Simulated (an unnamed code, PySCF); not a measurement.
System: C₂H₂O, charge 0, multiplicity 1. SMILES: C1=CO1
Coordinates optimised at B3LYP-D3(BJ)/def2-TZVP (unnamed code):
```xyz
5

C     -0.5598    -0.3894    -0.1406
C      0.6961    -0.5349    -0.0506
O     -0.1265     0.8836     0.1831
H     -1.5447    -0.7845    -0.3237
H      1.7394    -0.7389     0.0057
```
Unstable Hartree-Fock reference: C1=CO1.

Quantity: enthalpy of formation at 298 K (from the atomisation energy, B3LYP-D3(BJ)/def2-TZVP harmonic zero-point and thermal terms from PySCF, and the atoms' enthalpies of formation in the G2/97 table; no spin-orbit terms, and no core term in the frozen-core levels), in kJ/mol. Correlated levels leave the core frozen unless marked. Open shells are spin-unrestricted. No spin-orbit coupling. No relativistic terms. The coupled-cluster limit lacks core correlation, which all-electron functionals hold. Basis-set limits of correlation are two-point, X^-3; Hartree-Fock from the larger set.

```
level                       program  enthalpy of formation at 298 K (kJ/mol)
--------------------  -------------  ---------------------------------------
HF-D3(BJ)/def2-TZVPD  PySCF + dftd3                                    947.9
```

### Question
What does CCSD(T)/CBS(cc-pVTZ,cc-pVQZ) (unnamed code) give?

### Answer
282.5 kJ/mol
